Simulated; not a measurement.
in.yaml

```yaml
crystal:
  periodic: [false, false, false]
  atoms:
    - {symbol: Ti, position_ang: [0.037619, -0.000205, 0.495929]}
    - {symbol: N, position_ang: [-0.127255, 0.008169, -1.406579]}
    - {symbol: H, position_ang: [-0.050634, -0.843809, -2.011759]}
    - {symbol: H, position_ang: [0.032474, 0.740029, -1.993545]}
basis:
  gaussian: {orbitals: def2-SVP}
magnetization: {spin_polarized: false, initial_magnetization: 3}
hamiltonian: {xc: hf}
output: {forces: true, orbitals: {seedname: orbitals}}
```

```sh
$ dft run in.yaml --threads 1 --pin off --events-out ev --progress --plain --max-ram 2393MiB
```

The program prints:

```
595 factors; integrals over basis functions are off by at most 1.3e-3 eV
mean field evaluation 1: about -24591.0570 eV, gradient 3.8e1 eV
mean field evaluation 2: about -24591.1298 eV, gradient 3.8e1 eV
mean field evaluation 4: about -24595.5183 eV, gradient 2.6e0 eV
mean field evaluation 8: about -24595.6086 eV, gradient 5.0e-1 eV
mean field evaluation 16: about -24595.6251 eV, gradient 2.4e-3 eV
mean field evaluation 32: about -24589.5306 eV, gradient 2.4e1 eV
mean field evaluation 64: about -24595.5311 eV, gradient 1.4e-1 eV
mean field evaluation 96: about -24595.5347 eV, gradient 1.5e-1 eV
mean field evaluation 128: about -24595.5843 eV, gradient 5.6e-1 eV
mean field evaluation 160: about -24595.5495 eV, gradient 2.0e-1 eV
mean field evaluation 192: about -24595.0945 eV, gradient 8.1e-1 eV
mean field evaluation 224: about -24594.9643 eV, gradient 3.5e-1 eV
mean field evaluation 256: about -24590.6620 eV, gradient 1.7e1 eV
mean field evaluation 288: about -24595.5120 eV, gradient 7.8e-2 eV
mean field evaluation 320: about -24595.0385 eV, gradient 6.6e-1 eV
mean field evaluation 352: about -24595.5772 eV, gradient 1.6e-1 eV
mean field evaluation 384: about -24595.6245 eV, gradient 1.4e-2 eV
mean field evaluation 416: about -24588.5280 eV, gradient 9.3e0 eV
mean field -24595.62507802 eV, -903.8725501037 hartree, gradient 1.9e-7 eV, S^2 3.750000; 6 other end points of the search recorded, 0 dependent functions left out
the calculation of the forces begins
reference -24595.62507802 eV, -903.8725501037 hartree; 17, 14 occupied and 38, 41 virtual orbitals, 595 factors
Total energy: -24595.62507802 eV, -903.8725501037 hartree
Atom 0 at     0.037619    -0.000205     0.495929 Å, force     0.045387    -0.023446     1.801828 eV/Å
Atom 1 at    -0.127255     0.008169    -1.406579 Å, force    -0.125128    -3.849968    -0.728023 eV/Å
Atom 2 at    -0.050634    -0.843809    -2.011759 Å, force    -0.283651     1.294624     0.972817 eV/Å
Atom 3 at     0.032474     0.740029    -1.993545 Å, force     0.363393     2.578790    -2.046622 eV/Å
Dipole moment:     0.100390    -0.013029     0.169745 e Å
```

Forces (eV/Å):
```
Ti   0.045 -0.023  1.802
N   -0.125 -3.850 -0.728
H   -0.284  1.295  0.973
H    0.363  2.579 -2.047
```

Ran on 1 thread of Arm Neoverse V2, shared host: 3.5 s wall, 0.1 GiB peak host memory.
